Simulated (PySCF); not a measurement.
Constitutional and geometric isomers with formula C5H8. Gas-phase values, no solvent. One relaxed conformer stands for each flexible species; it need not be the lowest. Strings in code marks are SMILES.

Quantity: electronic energy of isomers of C5H8 relative to `C=C/C=C/C` (C–C–C–C torsion 180°), in kJ/mol.

A: `CC1=C[C@@H]1C`
B: `C=CCC=C` (C–C–C–C torsion 117°, C–C–C–C torsion 117°)
C: `C=C=C(C)C`
D: `C[C@]12C[C@H]1C2`
E: `C#CC(C)C`
F: `CCC1C=C1` (C–C–C–C torsion 147°)

Question: Put the candidates in order of electronic energy of isomers of C5H8 relative to `C=C/C=C/C` (C–C–C–C torsion 180°), lowest first, for B3LYP-D3(BJ)/def2-TZVP (PySCF).

Answer: B (33.08 kJ/mol), C (50.1 kJ/mol), E (77.7 kJ/mol), D (131.1 kJ/mol), A (142.4 kJ/mol), F (168.9 kJ/mol)
